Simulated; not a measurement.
Ideal-gas functions of `O=[N+]([O-])Cl` at 600 K and 1 bar, from a frequency run at PBE0-D4/def2-TZVP.

Molar mass 81.46 g/mol, point group C2v (symmetry number 2), electronic degeneracy 1, moments of inertia 37.236, 97.333, 134.568 u Å². Harmonic wavenumbers (cm⁻¹, unscaled): 402, 429, 704, 829, 1389, 1829.

Use S(trans) = R[1.5 ln M + 2.5 ln T − 1.1517]; rotational temperatures θ = 24.2544 K / I; S(rot) = R[ln(√π/σ · √(T³/θAθBθC)) + 1.5]; for each mode x = 1.438777 ν̃/T, S = R[x/(eˣ − 1) − ln(1 − e⁻ˣ)] and H = RT x/(eˣ − 1); 1 cm⁻¹ = 0.0119627 kJ/mol; R = 8.31446 J/(mol·K).

Problem. By hand: the entropy, in J/(mol·K).

Solution. Translation 178.3. Rotation: θ = 0.6514, 0.2492, 0.1802 K, giving 105.9. Vibration, mode by mode: 8.93, 8.44, 4.88, 3.85, 1.33, 0.56, in all 28.0. Electronic 0.0. Sum 312.2 J/(mol·K).

Problem. By hand: H − E and G − E in kJ/mol, counted from the electronic energy.

Solution. Zero-point energy ½ × 5582 × 0.0119627 = 33.4; thermal vibration 10.2; translation, rotation and pV give 4 RT = 20.0. H − E = 63.6 kJ/mol, and G − E = 63.6 − 600 × 312.2/1000 = -123.7 kJ/mol.

Vibration gives 9 % of the entropy.

Wall times of runs on this molecule (4 atoms): PBE0-D4/def2-TZVP relaxation, 14 s; PBE0-D4/def2-TZVP vibrational analysis, 19 s. They ran on 2 threads of AMD EPYC 7R13. The hosts were shared, so the times are rough. The program was a development build.
